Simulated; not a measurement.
# Relaxing MoRu3

The calculation used DFT PBE, scalar-relativistic, plane waves, PAW. Cutoff 420 eV, Γ-centred k mesh, Gaussian smearing, no spin polarisation in the final step.

MoRu3 was placed on the Cu3Au (L1_2) structure type (Pm-3m, No. 221), with Mo in place of Au, Ru in place of Cu, at a guessed volume.

```yaml
crystal:
  lattice:
    - [3.81550, 0.00000, 0.00000]
    - [0.00000, 3.81550, 0.00000]
    - [0.00000, 0.00000, 3.81550]
  atoms:
    - { symbol: Mo, position: [0.00000, 0.00000, 0.00000] }
    - { symbol: Ru, position: [0.00000, 0.50000, 0.50000] }
    - { symbol: Ru, position: [0.50000, 0.00000, 0.50000] }
    - { symbol: Ru, position: [0.50000, 0.50000, 0.00000] }
```

Cell and atoms relax at zero pressure; the relaxation can't lower the symmetry of the start. After a coarse first stage the cell is made exact in the group found at 0.06 Å.

The zero of energy is the elements' standard structures at the same level; no fitted shifts are applied.

Q: Describe the relaxed structure.

A: It keeps Pm-3m (No. 221). The result has the Cu3Au (L1_2) structure. Conventional cell: a = 3.850 Å. Mo is coordinated by 12 Ru at 2.72 Å; around Ru lie 4 Mo at 2.72 Å and 8 Ru at 2.72 Å.

```xyz
4
Lattice="3.8500 0.0000 0.0000 0.0000 3.8500 0.0000 0.0000 0.0000 3.8500" Properties=species:S:1:pos:R:3 pbc="T T T"
Mo    0.0000    0.0000    0.0000
Ru    0.0000    1.9250    1.9250
Ru    1.9250    0.0000    1.9250
Ru    1.9250    1.9250    0.0000
```

Q: What are its volume, energy, density and gap?

A: The volume per atom is 14.27 Å³, the density is 11.61 g/cm³ and the energy over the elements is 0.00 eV/atom. The gap on the 12×12×12 mesh is 0 eV (a metal).

The final run used a 12×12×12 mesh on its 4-atom cell and 0.10 eV smearing. The k mesh leaves about 4 meV/atom of noise in metals. A structure relaxed within its symmetry needn't be a true minimum. The steps took roughly 26 core-seconds in all.

Cost: 3 runs of about 0.43 core-minutes in all, on Arm Neoverse V2 (shared hosts).